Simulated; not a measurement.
Input file:

```yaml
crystal:
  periodic: [false, false, false]
  atoms:
    - {symbol: S, position_ang: [0.300000, 1.177433, -0.663828]}
    - {symbol: H, position_ang: [0.000000, 0.877433, -0.963828]}
    - {symbol: H, position_ang: [0.000000, 0.767836, 0.856498]}
basis:
  gaussian: {orbitals: "6-31G*"}
magnetization: {spin_polarized: true, initial_magnetization: 0}
hamiltonian: {xc: hf}
accuracy: high
output: {orbitals: {seedname: orbitals}}
```

```sh
$ dft run in.yaml --threads 1 --pin off --events-out ev --progress --plain --max-ram 2393MiB
```

How does this run end?

Converged. The input was made wrong on purpose (atoms on top of each other), so the run isn't a sound calculation of what was asked.
```
380 factors; integrals over basis functions are off by at most 2.9e-9 eV
mean field evaluation 1: about -10786.8969 eV, gradient 1.1e1 eV
mean field evaluation 2: about -10786.9090 eV, gradient 1.1e1 eV
mean field evaluation 4: about -10788.0614 eV, gradient 1.1e0 eV
mean field evaluation 8: about -10788.0763 eV, gradient 3.7e-4 eV
mean field -10788.07634110 eV, -396.4544931146 hartree, gradient 1.7e-8 eV, S^2 0.000000; 0 other end points of the search recorded, 0 dependent functions left out
reference -10788.07634110 eV, -396.4544931146 hartree; 9, 9 occupied and 14, 14 virtual orbitals, 380 factors
Total energy: -10788.07634110 eV, -396.4544931146 hartree
```

The run behind this (3 atoms in its input) took 0.15 s on one thread of Arm Neoverse V2. The host was shared, so the time is rough. The program was a development build.
